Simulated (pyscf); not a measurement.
F–CH(F)–O–Si(F)(F)–F (SMILES FC(F)O[Si](F)(F)F) → O=C(F)–F (SMILES O=C(F)F) + F–SiH(F)–F (SMILES F[SiH](F)F), gas phase, singlet surface. Optimised with ωB97X-D3(BJ)/def2-SVP in PySCF. ΔG in kcal/mol from ωB97M-D3(BJ)/def2-TZVP energies (ideal gas, 1 atm, RRHO with modes under 100 cm⁻¹ raised to 100, one conformer, R ln 2 for chiral ones without a mode under 150 cm⁻¹).

| T (K) | ΔG |
|---|---|
| 298 | +22.7 |
| 600 | ? |
| 900 | +0.2 |
| 1200 | -10.5 |

### Question
Fit a line to the three values, predict ΔG at 600 K, and estimate where the reaction turns favourable at 1 atm of each gas.

### Answer
Least squares gives ΔG = +33.6 − 36.9 × T/1000 K, so ΔS is about +154 J/(mol K) and ΔH about +33.6 kcal/mol over this range (ΔH at 298 K: +34.3). At 600 K the line gives +11.5; the computed value is +11.2. ΔG = 0 falls near 910 K; 1 kcal/mol in the energy moves that by 27 K. This is thermodynamics alone and says nothing of the barrier.
